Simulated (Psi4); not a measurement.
# Si3H8 (trisilane) at B3LYP/6-31G(d) (Cartesian functions)

Aim: the vertical singlet–triplet gap of Si3H8 (trisilane) at B3LYP/6-31G* (Cartesian functions), from 2 runs. 

The calculation is run with Psi4 1.11.

2 further runs of the same task are left out: 2 set aside as unsound or not needed.

## (1) Starting point

The species is Si3H8 (11 atoms), meant as a singlet with charge 0. SMILES: `[SiH3][SiH2][SiH3]`. Geometry: relaxed at PBE0-D4/def2-TZVP.

Bond lengths: Si1–Si2 2.338 Å, Si2–Si3 2.338 Å, Si1–H4 1.488 Å, Si1–H5 1.488 Å, Si1–H6 1.488 Å, Si2–H7 1.490 Å, Si2–H8 1.490 Å, Si3–H9 1.488 Å, Si3–H10 1.488 Å, Si3–H11 1.488 Å. Some angles: Si1–Si2–Si3 110.4°, Si1–Si2–H7 109.6°, Si1–Si2–H8 109.6°, Si3–Si2–H7 109.6°, Si3–Si2–H8 109.6°, Si2–Si1–H4 111.2°, Si2–Si1–H5 109.8°, Si2–Si1–H6 109.8°, Si2–Si3–H9 109.8°, Si2–Si3–H10 109.8°.

## (2) Energy and forces at B3LYP/6-31G(d) (Cartesian functions)

Input file h8si3.dat:

```
memory 2200 MB

molecule {
  0 1
  Si
  Si 1 R2
  Si 2 R3 1 A3
  H 1 R4 2 A4 3 D4
  H 1 R5 4 A5 2 D5
  H 1 R6 4 A6 5 D6
  H 2 R7 3 A7 1 D7
  H 2 R8 7 A8 1 D8
  H 3 R9 2 A9 7 D9
  H 3 R10 9 A10 2 D10
  H 3 R11 10 A11 9 D11

  R2 = 2.338317
  R3 = 2.338307
  A3 = 110.38789
  R4 = 1.487629
  A4 = 111.23392
  D4 = 179.99075
  R5 = 1.487755
  A5 = 108.71795
  D5 = 121.00163
  R6 = 1.487749
  A6 = 108.71749
  D6 = 117.98517
  R7 = 1.490174
  A7 = 109.57709
  D7 = 120.7585
  R8 = 1.490176
  A8 = 108.11022
  D8 = 119.37557
  R9 = 1.487758
  A9 = 109.78916
  D9 = -179.46986
  R10 = 1.487756
  A10 = 108.53752
  D10 = 120.00969
  R11 = 1.487625
  A11 = 108.71757
  D11 = -118.09868
  units angstrom
  symmetry c1
}

set globals {
  basis 6-31G*
  puream false
  e_convergence 1e-09
  d_convergence 1e-08
  scf_type pk
  dft_radial_points 99
  dft_spherical_points 590
}

E, wfn = gradient("b3lyp", return_wfn=True)
oeprop(wfn, "DIPOLE", "MAYER_INDICES", "WIBERG_LOWDIN_INDICES")
print_variables()
```

Started as:

```sh
$ psi4 -n 1 h8si3.dat h8si3.out
```

h8si3.out:

```text
[...]
  Running in c1 symmetry.
[...]
  Nuclear repulsion =  193.117816004101229
[...]
  Multiplicity = 1
[...]
  Nalpha       = 25
  Nbeta        = 25
[...]
    Number of basis functions: 73
[...]
   @RKS iter   1:  -873.20803497019870   -5.45999e-01   3.96096e-03 ADIIS/DIIS
[...]
   @RKS iter   9:  -873.28275531288023   -5.91172e-12   3.48231e-09 DIIS
[...]
    Orbital Energies [Eh]
    ---------------------
    Doubly Occupied:
       1A    -66.124946     2A    -66.124933     3A    -66.121643
       4A     -5.279744     5A     -5.279718     6A     -5.276597
       7A     -3.637772     8A     -3.637770     9A     -3.637767
      10A     -3.637761    11A     -3.637733    12A     -3.637716
      13A     -3.634685    14A     -3.634522    15A     -3.634506
      16A     -0.580281    17A     -0.537764    18A     -0.488589
      19A     -0.373836    20A     -0.362641    21A     -0.352848
      22A     -0.352245    23A     -0.339355    24A     -0.309637
      25A     -0.284541
[...]
  @RKS Final Energy:  -873.28275531288023
   => Energetics <=
    Nuclear Repulsion Energy =            193.1178160041012291
    One-Electron Energy =               -1593.2013915614090820
    Two-Electron Energy =                 579.7839546546316569
    DFT Exchange-Correlation Energy =     -52.9831344102041513
    Empirical Dispersion Energy =           0.0000000000000000
    VV10 Nonlocal Energy =                  0.0000000000000000
    Total Energy =                       -873.2827553128802265
[...]
  -Total Gradient:
     Atom            X                  Y                   Z
    ------   -----------------  -----------------  -----------------
       1       -0.000001084058    -0.000795264656     0.001341578012
       2        0.000000719163    -0.000938197240    -0.000650075644
       3       -0.000001021598     0.000984633600    -0.001210554784
       4       -0.000000321526    -0.000315087228     0.000759593532
       5        0.000261414234     0.000181074350     0.000758847531
       6       -0.000263285066     0.000183334254     0.000758559806
       7        0.000193048842    -0.000724200861    -0.000504986359
       8       -0.000190253590    -0.000725393082    -0.000502762859
       9       -0.000260469026     0.000773177383    -0.000093473678
      10        0.000262209773     0.000773756637    -0.000095225092
      11       -0.000000938622     0.000602374162    -0.000561353082
[...]
 Multipole Moments:
 ------------------------------------------------------------------------------------
     Multipole            Electronic (a.u.)      Nuclear  (a.u.)        Total (a.u.)
 ------------------------------------------------------------------------------------
 L = 1.  Multiply by 2.5417464519 to convert [e a0] to [Debye]
 Dipole X            :          0.0002872           -0.0002493            0.0000380
 Dipole Y            :          0.6966229           -0.6689757            0.0276472
 Dipole Z            :          0.4842803           -0.4650621            0.0192182
 Magnitude           :                                                    0.0336706
[...]
```

It took 49 s on 1 thread of Intel Xeon Platinum 8175M at 2.50GHz (Skylake/Cascade Lake), shared host; peak memory 1.3 GiB.

## (3) The triplet: the energy at UB3LYP/6-31G(d) (Cartesian functions)

Input file job.json:

```json
{
  "schema_name": "qcschema_input",
  "schema_version": 1,
  "molecule": {
    "schema_name": "qcschema_molecule",
    "schema_version": 2,
    "symbols": ["Si", "Si", "Si", "H", "H", "H", "H", "H", "H", "H", "H"],
    "geometry": [-2.4426033, 2.58274539, -0.99261644, -0.87413061, -1.5255759, -0.55996365, 3.08390075, -1.46340391, 1.40359408, -4.96213734, 2.58461622, -2.23955222, -0.66901974, 4.12043443, -2.53992419, -2.688211, 3.77962232, 1.53944649, -0.64893195, -2.72150798, -3.0994532, -2.66523193, -3.0628681, 0.97583567, 2.86473032, -0.29279417, 3.95034018, 4.88271216, 0.0600555, -0.12859586, 4.11886596, -4.0613238, 1.69087024],
    "molecular_charge": 0,
    "molecular_multiplicity": 3,
    "fix_symmetry": "c1"
  },
  "driver": "energy",
  "model": {
    "method": "b3lyp",
    "basis": "6-31G*"
  },
  "keywords": {
    "reference": "uks",
    "puream": false,
    "e_convergence": 1e-09,
    "d_convergence": 1e-08,
    "scf_type": "pk",
    "dft_radial_points": 99,
    "dft_spherical_points": 590,
    "maxiter": 100,
    "scf_properties": ["LOWDIN_CHARGES", "QUADRUPOLE", "WIBERG_LOWDIN_INDICES"]
  }
}
```

Started as:

```sh
$ psi4 --qcschema job.json -n 1 --memory 2200MB
```

stdout:

```text
[...]
  Running in c1 symmetry.
[...]
  Nuclear repulsion =  193.117837226625369
[...]
  Multiplicity = 3
[...]
  Nalpha       = 26
  Nbeta        = 24
[...]
    Number of basis functions: 73
[...]
   @UKS iter   1:  -872.98815075410016   -3.26115e-01   3.73406e-03 DIIS/ADIIS
[...]
   @UKS iter  13:  -873.05591549418898   -1.13687e-11   9.02951e-09 DIIS
[...]
   @S^2 Observed:                2.003634530E+00
[...]
    Orbital Energies [Eh]
    ---------------------
    Alpha Occupied:
       1A    -66.155703     2A    -66.142216     3A    -66.142202
       4A     -5.308665     5A     -5.296034     6A     -5.296008
       7A     -3.672603     8A     -3.664487     9A     -3.664192
      10A     -3.657721    11A     -3.657713    12A     -3.652580
      13A     -3.652578    14A     -3.652504    15A     -3.652501
      16A     -0.610779    17A     -0.557211    18A     -0.506780
      19A     -0.388903    20A     -0.378118    21A     -0.365724
      22A     -0.361941    23A     -0.351554    24A     -0.335550
      25A     -0.327272    26A     -0.066550
    Alpha Virtual:
[...]
  @UKS Final Energy:  -873.05591549418898
   => Energetics <=
    Nuclear Repulsion Energy =            193.1178372266253689
    One-Electron Energy =               -1592.1464704499260279
    Two-Electron Energy =                 578.9236517541644389
    DFT Exchange-Correlation Energy =     -52.9509340250528382
    Empirical Dispersion Energy =           0.0000000000000000
    VV10 Nonlocal Energy =                  0.0000000000000000
    Total Energy =                       -873.0559154941889801
[...]
 Multipole Moments:
 ------------------------------------------------------------------------------------
     Multipole            Electronic (a.u.)      Nuclear  (a.u.)        Total (a.u.)
 ------------------------------------------------------------------------------------
 L = 1.  Multiply by 2.5417464519 to convert [e a0] to [Debye]
 Dipole X            :         -0.4011514            0.3860525           -0.0150989
 Dipole Y            :         -0.7000828            0.6736078           -0.0264750
 Dipole Z            :         -0.2569324            0.2470364           -0.0098960
 Magnitude           :                                                    0.0320442
 L = 2.  Multiply by 1.3450342976 to convert [e a0^2] to [Debye ang]
 Quadrupole XX       :       -351.9650775          316.0258276          -35.9392499
 Quadrupole XY       :        166.6569350         -166.2339317            0.4230033
[...]
```

The result, in JSON:

```text
{
 "driver": "energy",
 "model": {
  "method": "b3lyp",
  "basis": "6-31G*"
 },
 "success": true,
 "return_result": -873.055915494189,
 "properties": {
  "calcinfo_nbasis": 73,
  "calcinfo_nmo": 73,
  "calcinfo_nalpha": 26,
  "calcinfo_nbeta": 24,
  "calcinfo_natom": 11,
  "nuclear_repulsion_energy": 193.11783722662537,
  "return_energy": -873.055915494189,
  "scf_one_electron_energy": -1592.146470449926,
  "scf_two_electron_energy": 578.9236517541644,
  "scf_xc_energy": -52.95093402505284,
  "scf_dipole_moment": [-0.01509889993572977, -0.0264749736860026, -0.009896003538822862],
  "scf_total_energy": -873.055915494189,
  "scf_iterations": 13
 }
}
```

It took 62 s on 1 thread of Intel Xeon Platinum 8175M at 2.50GHz (Skylake/Cascade Lake), shared host; peak memory 1.3 GiB.

## (4) What came out

At B3LYP/6-31G* (Cartesian functions):

```
                                        quantity          value
                           singlet: total energy  -873.28276 Eh
                          singlet: dipole moment         0.09 D
                            singlet: HOMO energy       -7.74 eV
                            singlet: LUMO energy        0.02 eV
                          singlet: HOMO–LUMO gap        7.76 eV
               singlet: largest force on an atom     0.080 eV/Å
                           triplet: total energy  -873.05592 Eh
                          triplet: dipole moment         0.08 D
     triplet: HOMO energy (highest over α and β)       -1.81 eV
                                   triplet: ⟨S²⟩          2.004
vertical energy of the triplet above the singlet       6.173 eV
```

What this shows: At this shape the triplet lies 6.17 eV (596 kJ/mol) above the singlet.
